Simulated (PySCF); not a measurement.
# One shape, several levels: BH2Cl− (SMILES [BH2-]Cl)

Aim: a comparison of 6 runs (U-r2SCAN/STO-6G, UM06-2X/STO-6G, UPBE/STO-6G, UCISD/STO-6G, ROCCSD(T)/STO-6G, UCCSD(T)/STO-6G) of BH2Cl−. The job is set up through a Python script.

The calculation is run with PySCF 2.14.0.

10 further runs of the same task are left out: 1 that didn't finish, 9 set aside as unsound or not needed.

**1. The structure to begin with**

BH2Cl− has 4 atoms, charge -1, and is taken as a doublet. SMILES: `[BH2-]Cl`. The B1–H3 distance was set to 2.181 Å, away from the relaxed value. At this shape a bond of the SMILES string is far longer than usual.

Bond lengths: B1–Cl2 1.923 Å, B1–H4 1.212 Å. Angles: Cl2–B1–H4 107.8°.

**2. The energy at U-r2SCAN/STO-6G (run 1)**

run.py

```python
from pyscf import gto, dft

mol = gto.M(
    atom='''
B      1.209825     0.476672    -1.547247
Cl     3.974306     0.961727     0.762036
H     -1.821639    -1.422113     0.500078
H      0.679341     2.515346    -2.444565
''',
    unit='bohr',
    max_memory=1860,
    verbose=4,
    basis='sto-6g',
    charge=-1,
    spin=1,
)

mf = dft.UKS(mol)
mf.xc = 'r2scan'
mf.grids.level = 5
mf.conv_tol = 1e-10
mf.kernel()
if not mf.converged:
    mf = mf.newton().run(mf.mo_coeff, mf.mo_occ)

etot = mf.e_tot
print(f'total energy: {etot:.8f} hartree')
```

Launch:

```console
$ OMP_NUM_THREADS=1 python run.py
```

What it wrote:

```text
PySCF version 2.14.0

[... 56 lines left out ...]
WARN: HOMO -0.0919696969961917 >= LUMO -0.0919696969961935
[... 62 lines left out ...]
converged SCF energy = -484.340206931536  <S^2> = 0.77726581  2S+1 = 2.0270824
total energy: -484.34020693 hartree
```

Wall time 6.6 s (1 thread of Arm Neoverse V2, shared host); peak memory 0.2 GiB.

**3. A single-point energy at UM06-2X/STO-6G (run 2)**

run.py

```python
from pyscf import gto, dft

molecule = gto.M(
    atom='''
B      1.209825     0.476672    -1.547247
Cl     3.974306     0.961727     0.762036
H     -1.821639    -1.422113     0.500078
H      0.679341     2.515346    -2.444565
''',
    unit='bohr',
    basis='sto-6g',
    verbose=4,
    max_memory=1860,
    charge=-1,
    spin=1,
)

calc0 = dft.UKS(molecule)
calc0.xc = 'm06-2x'
calc0.grids.level = 5
calc0.conv_tol = 1e-10
calc0.kernel()
if not calc0.converged:
    calc0 = calc0.newton().run(calc0.mo_coeff, calc0.mo_occ)

e_tot = calc0.e_tot
print(f'total energy: {e_tot:.8f} hartree')
```

Launch:

```console
$ OMP_NUM_THREADS=1 python run.py
```

What it wrote:

```text
PySCF version 2.14.0

[... 54 lines left out ...]
WARN: HOMO -0.0568640294379147 >= LUMO -0.056864029437914
[... 78 lines left out ...]
converged SCF energy = -484.298736507062  <S^2> = 0.8137519  2S+1 = 2.062767
total energy: -484.29873651 hartree
```

Wall time 7.8 s (1 thread of Arm Neoverse V2, shared host); peak memory 0.2 GiB.

Runs 3 to 5 aren't shown in full; the table further down has their settings and results.

**4. A single-point energy at UCCSD(T)/STO-6G (run 6)**

input.py

```python
from pyscf import gto, cc

system = gto.M(
    atom='''
B        0.640212       0.252244      -0.818768
Cl       2.103112       0.508924       0.403252
H       -0.963970      -0.752550       0.264630
H        0.359492       1.331064      -1.293608
''',
    max_memory=1860,
    spin=1,
    basis='sto-6g',
    verbose=3,
    charge=-1,
)

hf = system.UHF()
hf.conv_tol = 1e-10
hf.kernel()
if not hf.converged:
    hf = hf.newton().run(hf.mo_coeff, hf.mo_occ)

mycc = cc.CCSD(hf, frozen=6)
mycc.kernel()
e_t = mycc.ccsd_t()
energy = mycc.e_tot + e_t
print('E = %.10f Eh' % energy)
```

Launch:

```console
$ OMP_NUM_THREADS=1 python input.py
```

What it wrote:

```text
converged SCF energy = -483.48556416715  <S^2> = 1.1548447  2S+1 = 2.3705229
E(UCCSD) = -483.5570694968596  E_corr = -0.07150532970934716
UCCSD(T) correction = -0.00148980846557816
E = -483.5585593053 Eh
```

Run time: 0.84 s. Hardware: 1 thread of Arm Neoverse V2, shared host; peak memory 0.12 GiB.

**5. The series**

```csv
run,level,integration grid,frozen core orbitals,energy (Eh),HOMO energy (eV),LUMO energy (eV),⟨S²⟩,wall time
1,U-r2SCAN/STO-6G,5,–,-484.340207,5.59,9.23,0.777,6.6 s
2,UM06-2X/STO-6G,5,–,-484.298737,3.70,11.19,0.814,7.8 s
3,UPBE/STO-6G,5,–,-484.111471,6.14,8.89,0.754,3.6 s
4,UCISD/STO-6G,–,6,-483.549647,1.58,15.21,1.155,0.8 s
5,ROCCSD(T)/STO-6G,–,6,-483.559006,–,–,0.750,0.82 s
6,UCCSD(T)/STO-6G,–,6,-483.558559,1.58,15.21,1.155,0.84 s
```

**6. Outcome**

| quantity | value |
| --- | --- |
| run 6: total energy | -483.55856 Eh |
| run 6: HOMO energy (Hartree–Fock orbitals) (highest over α and β) | 1.58 eV |
| run 6: LUMO energy (Hartree–Fock orbitals) (lowest over α and β) | 15.21 eV |
| run 6: correlation energy (6 core orbitals frozen) | -73.0 mEh |
| run 6: (T) correction | -1.49 mEh |
| run 6: ⟨S²⟩ of the reference determinant | 1.155 |
| run 6: T1 diagnostic | 0.087 |

Totals of different functionals can't be ranked against each other. In runs 1, 2, 3, 4, 5, 6 the HOMO lies above zero, so the outermost electron may be held by the basis alone. In runs 1, 2, 3, 4, 5, 6 the basis is minimal, so the values are rough. Spin contamination of the reference: run 4 ⟨S²⟩ = 1.15, run 6 ⟨S²⟩ = 1.15. All runs together took 20 s, the longest 7.8 s.
